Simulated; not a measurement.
Input (CCSD(T)/aug-cc-pVDZ):

Input:
```yaml
crystal:
  periodic: [false, false, false]
  atoms:
    - {symbol: C, position_ang: [-1.07418128, -0.21162505, -0.02193321]}
    - {symbol: O, position_ang: [-0.80426615, -1.25850516, -0.41995211]}
    - {symbol: O, position_ang: [0.06884204, 0.79292447, 0.19070633]}
    - {symbol: H, position_ang: [-1.99935379, 0.30549760, 0.23784596]}
    - {symbol: C, position_ang: [1.50958716, 0.37523867, 0.11783599]}
    - {symbol: H, position_ang: [2.04525726, 1.24843873, -0.23885472]}
    - {symbol: H, position_ang: [1.81242425, 0.05625082, 1.10994200]}
    - {symbol: H, position_ang: [1.53355499, -0.43558812, -0.60121075]}
    - {symbol: H, position_ang: [-0.12092511, 1.56836467, 0.75082691]}
basis:
  gaussian:
    orbitals: aug-cc-pVDZ
total_charge: 1
magnetization: {spin_polarized: false}
correlation: {method: ccsd_t, electrons: outside_noble_gas}
output: {forces: true}
```

Output:

```
WARN dft: RAYON_NUM_THREADS=4 ignored (pool sized by the plan → 4); use --threads N
Functional definition: HF
integrals: 0.33 GiB planned
1333 factors; integrals over basis functions are off by at most 5.9e-4 eV
mean field: 0.52 GiB planned
mean field evaluation 1: about -6201.0390 eV, gradient 5.4e1 eV
mean field evaluation 2: about -6201.0411 eV, gradient 5.4e1 eV
mean field evaluation 4: about -6206.7789 eV, gradient 5.1e0 eV
mean field evaluation 8: about -6206.8697 eV, gradient 3.7e-1 eV
mean field evaluation 16: about -6206.7770 eV, gradient 5.1e0 eV
mean field -6206.87089569 eV, -228.0982982483 hartree, gradient 1.6e-6 eV, S^2 0.000000; 0 other end points of the search recorded, 0 dependent functions left out
4 core orbitals not correlated
reference -6206.87089569 eV, -228.0982982483 hartree; 12, 12 occupied and 121, 121 virtual orbitals, 1333 factors
densities: 1.87 GiB planned
second order -18.22134980 eV of doubles, -0.00000000 eV of singles
coupled cluster: 1.00 GiB planned
cycle   1  -18.29868246 eV  change   -7.7e-2 eV  update   1.1e-1
cycle   2  -18.83274743 eV  change   -5.3e-1 eV  update   3.5e-2
cycle   3  -18.98539380 eV  change   -1.5e-1 eV  update   1.9e-2
cycle   4  -18.97794772 eV  change    7.4e-3 eV  update   4.7e-3
cycle   5  -18.97675354 eV  change    1.2e-3 eV  update   2.2e-3
cycle   6  -18.97806250 eV  change   -1.3e-3 eV  update   7.1e-4
cycle   7  -18.97772929 eV  change    3.3e-4 eV  update   3.1e-4
cycle   8  -18.97752159 eV  change    2.1e-4 eV  update   1.1e-4
cycle   9  -18.97756252 eV  change   -4.1e-5 eV  update   4.2e-5
cycle  10  -18.97755594 eV  change    6.6e-6 eV  update   1.7e-5
cycle  11  -18.97755208 eV  change    3.9e-6 eV  update   8.1e-6
cycle  12  -18.97756374 eV  change   -1.2e-5 eV  update   3.8e-6
perturbative correction -0.66275404 eV, -0.0243557617 hartree
the calculation of the forces begins
Total energy: -6226.51121347 eV, -228.8200666140 hartree
Atom 0 at    -1.074181    -0.211625    -0.021933 Å, force    -0.420371     1.441414     0.614062 eV/Å
Atom 1 at    -0.804266    -1.258505    -0.419952 Å, force     0.510054    -1.952263    -0.744279 eV/Å
Atom 2 at     0.068842     0.792924     0.190706 Å, force     0.006754     0.376774    -0.082241 eV/Å
Atom 3 at    -1.999354     0.305498     0.237846 Å, force    -0.325986     0.208527     0.097966 eV/Å
Atom 4 at     1.509587     0.375239     0.117836 Å, force    -0.102806     0.002923     0.090489 eV/Å
Atom 5 at     2.045257     1.248439    -0.238855 Å, force     0.219727     0.389523    -0.154625 eV/Å
Atom 6 at     1.812424     0.056251     1.109942 Å, force     0.133543    -0.139578     0.437138 eV/Å
Atom 7 at     1.533555    -0.435588    -0.601211 Å, force    -0.024159    -0.366774    -0.339676 eV/Å
Atom 8 at    -0.120925     1.568365     0.750827 Å, force     0.003246     0.039455     0.081165 eV/Å
Dipole moment:     0.013305     0.746857     0.388672 e Å
```
